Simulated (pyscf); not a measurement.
Structures and frequencies: ωB97X-D3(BJ)/def2-SVP in PySCF.

Estimate by transition-state theory the rate constant of `[CH4]` + `[CH3][Ga]([CH3])[OH]` → `[CH3][Ga]([CH3])[CH3]` + `[OH2]` (singlet surface; C–H, Ga–O broken, C–Ga, H–O formed) at 900 K, with ωB97M-D3(BJ)/def2-TZVP energies (ideal gas, 1 atm, RRHO with modes under 100 cm⁻¹ raised to 100, one conformer, R ln 2 for chiral ones without a mode under 150 cm⁻¹; no tunnelling).

The electronic barrier is 33.1 kcal/mol and the thermal terms add +26.9, so ΔG‡ = 60.0 kcal/mol. With k_BT/h = 1.88e+13 s⁻¹ and RT = 1.788 kcal/mol, and a volume of 1.23e-19 cm³ per molecule at 1 atm, k = 6.3e-21 cm³ molecule⁻¹ s⁻¹. Wigner's tunnelling factor for 1403i cm⁻¹ would be 1.21. A shift of 1 kcal/mol in the barrier changes k by a factor 1.7. On the product side the descent ends in an adduct with a Ga–O contact, 13.1 kcal/mol under the separated species and 22.4 kcal/mol under the saddle at ωB97X-D3(BJ)/def2-TZVP. What is counted as broken (Ga–O) persists as a longer contact in the product adduct; parting that adduct is a step of its own. This is the saddle that the search found; another between the same sides may lie lower. Elements up to Kr have no core potential and no relativistic terms here.
